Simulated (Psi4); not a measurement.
**AlH2F (SMILES [H][Al]([H])[F]): B3LYP/heavy-aug-cc-pVDZ (sweep point 3)**

What is the vertical singlet–triplet gap of AlH2F at B3LYP/heavy-aug-cc-pVDZ (sweep point 3)? 

The calculation is run with Psi4 1.11.

### 1 Starting point

AlH2F has 4 atoms, charge 0, and is taken as a singlet. As SMILES, `[H][Al]([H])[F]`. The shape comes from GFN2-xTB, which is rough for such elements, and wasn't checked as a minimum.

Bond lengths: Al1–F4 1.642 Å, Al1–H2 1.528 Å, Al1–H3 1.528 Å. Angles: H2–Al1–F4 119.2°, H3–Al1–F4 119.2°, H2–Al1–H3 121.7°.

### 2 A single-point energy at B3LYP/heavy-aug-cc-pVDZ (sweep point 3)

calc.in reads:

```
memory 1.6 GB

molecule mol {
  0 1
  Al     0.03703863     0.06175625     0.00177634
  H      2.92323624    -0.03376941     0.02660734
  H     -1.39648871     2.56779765    -0.03669848
  F     -1.56378616    -2.59578450     0.00831479
  units au
  symmetry c1
}

set basis heavy-aug-cc-pVDZ
set puream true
set scf_type pk
set dft_radial_points 99
set dft_spherical_points 590

result, w = energy('b3lyp', return_wfn=True)
```

The run is started by

```console
$ psi4 -i calc.in -o calc.out -n 1
```

calc.out:

```text
[...]
  Running in c1 symmetry.
[...]
  Nuclear repulsion =   50.398213586904838
[...]
  Multiplicity = 1
[...]
  Nalpha       = 12
  Nbeta        = 12
[...]
    Number of basis functions: 60
[...]
   @RKS iter   1:  -343.46165702370365   -4.79162e-01   8.50067e-03 ADIIS/DIIS
[...]
   @RKS iter   7:  -343.55945818315092   -4.89399e-09   1.36945e-07 DIIS
[...]
    Orbital Energies [Eh]
    ---------------------
    Doubly Occupied:
       1A    -56.078953     2A    -24.678187     3A     -4.166041
       4A     -2.723429     5A     -2.717588     6A     -2.715024
       7A     -1.156387     8A     -0.478114     9A     -0.416696
      10A     -0.416203    11A     -0.391971    12A     -0.316885
[...]
  @RKS Final Energy:  -343.55945818315092
   => Energetics <=
    Nuclear Repulsion Energy =             50.3982135869048378
    One-Electron Energy =                -578.1412168660879161
    Two-Electron Energy =                 208.3336051870116989
    DFT Exchange-Correlation Energy =     -24.1500600909795615
    Empirical Dispersion Energy =           0.0000000000000000
    VV10 Nonlocal Energy =                  0.0000000000000000
    Total Energy =                       -343.5594581831509231
[...]
 Multipole Moments:
 ------------------------------------------------------------------------------------
     Multipole            Electronic (a.u.)      Nuclear  (a.u.)        Total (a.u.)
 ------------------------------------------------------------------------------------
 L = 1.  Multiply by 2.5417464519 to convert [e a0] to [Debye]
 Dipole X            :         -1.2524714            1.5211152            0.2686438
 Dipole Y            :         -2.0783377            2.5246823            0.4463446
 Dipole Z            :          0.0114856           -0.0100376            0.0014480
 Magnitude           :                                                    0.5209559
[...]
```

Wall time 7.5 s (1 thread of Intel Xeon Platinum 8375C at 2.90GHz (Ice Lake), shared host); peak memory 0.69 GiB.

### 3 The triplet

calc.inp reads:

```
memory 1600 MB

molecule system {
  0 3
  Al     0.03703863     0.06175625     0.00177634
  H      2.92323624    -0.03376941     0.02660734
  H     -1.39648871     2.56779765    -0.03669848
  F     -1.56378616    -2.59578450     0.00831479
  units bohr
  symmetry c1
}

set globals {
  basis heavy-aug-cc-pVDZ
  reference uks
  puream true
  scf_type pk
  dft_radial_points 99
  dft_spherical_points 590
  maxiter 150
}

energy_value, wavefunction = energy("b3lyp", return_wfn=True)
```

The run is started by

```console
$ psi4 -i calc.inp -o calc.out -n 1
```

calc.out:

```text
[...]
  Running in c1 symmetry.
[...]
  Nuclear repulsion =   50.398213586904838
[...]
  Multiplicity = 3
[...]
  Nalpha       = 13
  Nbeta        = 11
[...]
    Number of basis functions: 60
[...]
   @UKS iter   1:  -343.25965825192611   -2.77163e-01   8.50629e-03 ADIIS/DIIS
[...]
   @UKS iter  10:  -343.35863800357032   -1.43633e-08   2.75742e-07 DIIS
[...]
   @S^2 Observed:                2.007436732E+00
[...]
    Orbital Energies [Eh]
    ---------------------
    Alpha Occupied:
       1A    -56.091809     2A    -24.693560     3A     -4.181405
       4A     -2.736850     5A     -2.734809     6A     -2.732942
       7A     -1.171047     8A     -0.521419     9A     -0.451373
      10A     -0.450095    11A     -0.428617    12A     -0.410785
      13A     -0.137922
    Alpha Virtual:
      14A     -0.042584    15A     -0.012734    16A     -0.002662
      17A      0.008670    18A      0.017799    19A      0.039380
      20A      0.053487    21A      0.066334    22A      0.088723
      23A      0.098357    24A      0.133987    25A      0.144000
[...]
  @UKS Final Energy:  -343.35863800357032
   => Energetics <=
    Nuclear Repulsion Energy =             50.3982135869048378
    One-Electron Energy =                -577.5339256709268057
    Two-Electron Energy =                 207.8454828402433918
    DFT Exchange-Correlation Energy =     -24.0684087597916729
    Empirical Dispersion Energy =           0.0000000000000000
    VV10 Nonlocal Energy =                  0.0000000000000000
    Total Energy =                       -343.3586380035702632
[...]
 Multipole Moments:
 ------------------------------------------------------------------------------------
     Multipole            Electronic (a.u.)      Nuclear  (a.u.)        Total (a.u.)
 ------------------------------------------------------------------------------------
 L = 1.  Multiply by 2.5417464519 to convert [e a0] to [Debye]
 Dipole X            :         -1.1542090            1.5211152            0.3669063
 Dipole Y            :         -1.9163345            2.5246823            0.6083478
 Dipole Z            :          0.0026541           -0.0100376           -0.0073835
 Magnitude           :                                                    0.7104659
[...]
```

Wall time 11 s (1 thread of Intel Xeon Platinum 8375C at 2.90GHz (Ice Lake), shared host); peak memory 0.69 GiB.

### 4 Outcome

Level: B3LYP/heavy-aug-cc-pVDZ (sweep point 3).

```
                                        quantity          value
                           singlet: total energy  -343.55946 Eh
                          singlet: dipole moment         1.32 D
                            singlet: HOMO energy       -8.62 eV
                            singlet: LUMO energy       -1.68 eV
                          singlet: HOMO–LUMO gap        6.94 eV
                           triplet: total energy  -343.35864 Eh
                          triplet: dipole moment         1.81 D
     triplet: HOMO energy (highest over α and β)       -3.75 eV
                                   triplet: ⟨S²⟩          2.007
vertical energy of the triplet above the singlet       5.465 eV
```

What this shows: At this shape the triplet lies 5.46 eV (126 kcal/mol) above the singlet.
